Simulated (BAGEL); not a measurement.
**A workflow on AlFH2 (SMILES [F][AlH2])**

Aim: the energy (singlet AlFH2, HF/3-21G), then a geometry optimisation (triplet AlFH2, CASSCF(4,4)/3-21G) of AlFH2 and its partners. 

Program for the calculation: BAGEL 1.2.2.

**1. The molecule**

AlFH2: 4 atoms, total charge 0, spin state singlet. SMILES: `[F][AlH2]`. The shape comes from a force field and isn't a relaxed structure.

Bond lengths: F1–Al2 1.802 Å, Al2–H3 1.608 Å, Al2–H4 1.645 Å. Angles: F1–Al2–H3 119.5°, F1–Al2–H4 120.4°, H3–Al2–H4 120.1°.

**2. A single-point energy at HF/3-21G (density fitting with svp-jkfit) (run 1)**

The input, input.json:

```json
{ "bagel": [

{
  "title": "molecule",
  "basis": "3-21g",
  "df_basis": "svp-jkfit",
  "angstrom": true,
  "geometry": [
    { "atom": "F", "xyz": [   -0.367500,   -0.045100,    1.710000 ] },
    { "atom": "Al", "xyz": [    0.010300,   -0.013600,   -0.051500 ] },
    { "atom": "H", "xyz": [   -0.384100,   -1.273900,   -0.968900 ] },
    { "atom": "H", "xyz": [    0.796800,    1.272300,   -0.710000 ] }
  ]
},
{ "title": "hf" },
{ "title": "print", "file": "orbitals.molden", "orbitals": true }

]}
```

Run with:

```console
$ BAGEL_NUM_THREADS=1 BAGEL input.json > input.out
```

Standard output:

```text
* using 1 threads per process

  ===============================================================
  ===============================================================

  *** Geometry ***

  { "atom" : "F", "xyz" : [     -0.694474,     -0.085227,      3.231432 ] },
  { "atom" : "Al", "xyz" : [      0.019464,     -0.025700,     -0.097321 ] },
  { "atom" : "H", "xyz" : [     -0.725844,     -2.407322,     -1.830956 ] },
  { "atom" : "H", "xyz" : [      1.505734,      2.404299,     -1.341706 ] },

  Number of auxiliary basis functions:      241

  Since a DF basis is specified, we compute 2- and 3-index integrals:
    o Being stored without compression. Storage requirement is 0.001 GB

  Number of basis functions:       26
  Number of electrons      :       24

    * METHOD: MOLECULE                             0.04

  *** RHF ***

  === Nuclear Repulsion ===
    46.2177749081

      * DIIS with orbital gradients will be used.

  === RHF iteration (3-21g) ===
      0       -340.57521201          0.04369586           0.00
      1       -340.64809240          0.02906805           0.00
      2       -340.68777818          0.00206865           0.00
      3       -340.68839438          0.00034287           0.00
      4       -340.68841443          0.00011504           0.00
      5       -340.68841697          0.00001901           0.00
      6       -340.68841703          0.00000180           0.00
      7       -340.68841703          0.00000057           0.00
      8       -340.68841703          0.00000010           0.00
      9       -340.68841703          0.00000003           0.00
     10       -340.68841703          0.00000000           0.00
    * SCF iteration converged.

    * Permanent dipole moment:
           (   -0.110568,    -0.017846,     0.704104) a.u.

    * METHOD: HF                                   0.07

    * METHOD: PRINT                                0.00

  ===============================================================
```

It took 0.24 s on 1 thread of Arm Neoverse V1, shared host.

**3. The triplet: a geometry optimisation at CASSCF(4,4)/3-21G (density fitting with svp-jkfit, 2 states averaged) (run 2)**

The input, input.json:

```json
{ "bagel" : [

{
  "title" : "molecule",
  "basis" : "3-21g",
  "df_basis" : "svp-jkfit",
  "angstrom" : "true",
  "geometry" : [
    { "atom" : "F", "xyz" : [      -0.367500,      -0.045100,       1.710000 ] },
    { "atom" : "Al", "xyz" : [       0.010300,      -0.013600,      -0.051500 ] },
    { "atom" : "H", "xyz" : [      -0.384100,      -1.273900,      -0.968900 ] },
    { "atom" : "H", "xyz" : [       0.796800,       1.272300,      -0.710000 ] }
  ]
},

{ "title" : "hf" },

{
  "title" : "optimize",
  "opttype" : "energy",
  "internal" : "false",
  "maxiter" : 40,
  "method" : [
    {
      "title" : "casscf",
      "nstate" : 2,
      "nact" : 4,
      "nclosed" : 10,
      "nspin" : 2,
      "active" : [8, 12, 13, 14],
      "maxiter" : 200,
      "natocc" : "true"
    }
  ]
}

]}
```

Run with:

```console
$ BAGEL_NUM_THREADS=1 BAGEL input.json > input.out
```

Standard output:

```text
* using 1 threads per process

  ===============================================================
  ===============================================================

  *** Geometry ***

  { "atom" : "F", "xyz" : [     -0.694474,     -0.085227,      3.231432 ] },
  { "atom" : "Al", "xyz" : [      0.019464,     -0.025700,     -0.097321 ] },
  { "atom" : "H", "xyz" : [     -0.725844,     -2.407322,     -1.830956 ] },
  { "atom" : "H", "xyz" : [      1.505734,      2.404299,     -1.341706 ] },

  Number of auxiliary basis functions:      241

  Since a DF basis is specified, we compute 2- and 3-index integrals:
    o Being stored without compression. Storage requirement is 0.001 GB

  Number of basis functions:       26
  Number of electrons      :       24

    * METHOD: MOLECULE                             0.04

  *** RHF ***

  === Nuclear Repulsion ===
    46.2177749081

      * DIIS with orbital gradients will be used.

  === RHF iteration (3-21g) ===
      0       -340.57521201          0.04369586           0.00
      1       -340.64809240          0.02906805           0.00
      2       -340.68777818          0.00206865           0.00
      3       -340.68839438          0.00034287           0.00
      4       -340.68841443          0.00011504           0.00
      5       -340.68841697          0.00001901           0.00
      6       -340.68841703          0.00000180           0.00
      7       -340.68841703          0.00000057           0.00
      8       -340.68841703          0.00000010           0.00
      9       -340.68841703          0.00000003           0.00
     10       -340.68841703          0.00000000           0.00
    * SCF iteration converged.

    * Permanent dipole moment:
           (   -0.110568,    -0.017846,     0.704104) a.u.

    * METHOD: HF                                   0.07

    * Use approximate Hessian for optimization
  ---------------------------
      CASSCF calculation
  ---------------------------

    ==== Active orbitals : =====
         Orbital 8
         Orbital 12
         Orbital 13
         Orbital 14
    ============================

    * nstate   :      2
    * nclosed  :     10
    * nact     :      4
    * nvirt    :     12
  === CASSCF iteration (3-21g) ===

    * Using the second-order algorithm

      0  0      -340.45574027     1.54e-02      0.00
      0  1      -340.36758155     0.00e+00      0.00

      1  0      -340.46285488     1.50e-02      0.02
      1  1      -340.41185999     0.00e+00      0.02

      2  0      -340.48237850     2.75e-03      0.02
      2  1      -340.42821431     0.00e+00      0.02

      3  0      -340.49307465     4.06e-03      0.02
      3  1      -340.43176067     0.00e+00      0.02

      4  0      -340.49716728     2.68e-03      0.02
      4  1      -340.43233101     0.00e+00      0.02

      5  0      -340.49895640     1.85e-03      0.02
      5  1      -340.43257804     0.00e+00      0.02

      6  0      -340.49979090     1.17e-03      0.02
      6  1      -340.43263039     0.00e+00      0.02

      7  0      -340.50013585     7.03e-04      0.02
      7  1      -340.43261469     0.00e+00      0.02

      8  0      -340.50024714     4.52e-04      0.02
      8  1      -340.43263548     0.00e+00      0.02

      9  0      -340.50023283     3.77e-04      0.02
      9  1      -340.43273822     0.00e+00      0.02

     10  0      -340.50012515     3.86e-04      0.02
     10  1      -340.43294469     0.00e+00      0.02

     11  0      -340.49993573     3.91e-04      0.02
     11  1      -340.43325032     0.00e+00      0.02

     12  0      -340.49969401     3.55e-04      0.02
     12  1      -340.43360396     0.00e+00      0.02

     13  0      -340.49945449     2.81e-04      0.02
     13  1      -340.43392503     0.00e+00      0.02

[... 134 further lines ...]
         4      0.0000648046     0.0009366282      0.01
         5      0.0000414241     0.0009163766      0.01
         6      0.0000370034     0.0009139929      0.01
         7      0.0000377891     0.0009125414      0.01
         8      0.0000354872     0.0009058793      0.01
         9      0.0000392209     0.0008585499      0.01
        10      0.0000524702     0.0007082453      0.01
        11      0.0000439787     0.0005251968      0.01
        12      0.0000393944     0.0004028769      0.01
        13      0.0000422574     0.0002367512      0.01
        14      0.0000282398     0.0001324622      0.01
        15      0.0000165239     0.0000736641      0.01
        16      0.0000062575     0.0000424592      0.01
        17      0.0000029617     0.0000268421      0.01
        18      0.0000017555     0.0000216190      0.01
        19      0.0000016685     0.0000143343      0.01
        20      0.0000011663     0.0000061266      0.01
        21      0.0000005132     0.0000035820      0.01
        22      0.0000002401     0.0000025919      0.01
        23      0.0000001394     0.0000020465      0.01
        24      0.0000001572     0.0000012795      0.01
        25      0.0000000978     0.0000005897      0.01
        26      0.0000000556     0.0000002207      0.01
        27      0.0000000225     0.0000000611      0.01
        28      0.0000000062     0.0000000218      0.01
        29      0.0000000025     0.0000000083      0.01
        30      0.0000000007     0.0000000033      0.01
    * Permanent dipole moment: Relaxed
           (   -0.439105,    -0.086623,     1.355910) a.u.

  * Nuclear energy gradient

    o Atom   0
        x         -0.0151658593
        y         -0.0018996949
        z          0.0582348900
    o Atom   1
        x          0.0265064053
        y         -0.0010023288
        z         -0.0902211065
    o Atom   2
        x          0.0022279287
        y          0.0192886622
        z          0.0194595122
    o Atom   3
        x         -0.0135684747
        y         -0.0163866385
        z          0.0125267043
  * Gradient computed with                              0.42

  === Convergence status ===

                         Maximum     Tolerance   Converged?
  * Gradient            0.090221      0.000300           No
  * Displacement        0.089006      0.001200           No
  * Energy change    -340.498959      0.000001           No

  *** Geometry optimization started ***
     iter         energy               grad rms       time

      1       -340.49895869          0.03395290        1.08
      2       -340.51004515          0.02058010        1.28
      3       -340.51320052          0.01816904        1.50
      4       -340.51527441          0.00827617        2.45
      5       -340.51381638          0.00581210        3.23
  ERROR: EXCEPTION RAISED:  Max iteration reached during the second-order optimization.
```

It took 14 s on 1 thread of Arm Neoverse V1, shared host.

The iterations ended before the threshold was met.

**4. Outcome**

```
                      quantity                      value
 run 1, HF/3-21G: total energy              -340.68842 Eh
run 1, HF/3-21G: dipole moment                     1.81 D
  run 1, HF/3-21G: HOMO energy                  -11.81 eV
  run 1, HF/3-21G: LUMO energy                    1.09 eV
run 1, HF/3-21G: HOMO–LUMO gap                   12.90 eV
                       triplet  no result (not converged)
```

**Reading.** 1 of the 2 runs gave no usable result.
